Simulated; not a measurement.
Input:

Input:
```yaml
crystal:
  periodic: [false, false, false]
  atoms:
    - {symbol: K, position_ang: [0.00000000, 0.00000000, 0.00000000]}
basis:
  gaussian:
    orbitals: def2-TZVPD
hamiltonian:
  xc: {name: CAM-B3LYP}
magnetization: {spin_polarized: true, initial_magnetization: 1}
scf: {lower_state_search: full}
```

### Question
Predict the final energy.

### Answer
-599.93090 Eh (CAM-B3LYP/def2-TZVPD). The basis has 36 functions.
